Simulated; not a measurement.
We consider antifluorite Na₂Se, described by LC-ωPBE (PAW).

Settings: plane-wave cutoff 460 eV, 6×6×6 k mesh, Fermi–Dirac smearing 0.01 eV, scalar-relativistic PAW data made under PBE.

A third-order Birch–Murnaghan fit to the energies gives V0 = 25.658 Å³/atom, B0 = 27.5 GPa, B′ = 4.3.

```tsv
V (Å³/atom)	P (GPa)
24.342	___
24.982	___
25.623	0.037
26.009	___
26.904	___
```

Estimate the withheld pressures from this fit; the answers are the runs' own values.


- 24.342, P (GPa): 1.620
- 24.982, P (GPa): 0.776
- 26.009, P (GPa): -0.365
- 26.904, P (GPa): -1.182

The formula P = (3/2) B0 (x^(7/3) − x^(5/3)) [1 + (3/4)(B′ − 4)(x^(2/3) − 1)] with x = V0/V meets the computed pressures within 0.01 GPa when these rounded values are put in.

Static lattice: no zero-point or thermal effects.

The program is a first-principles code.
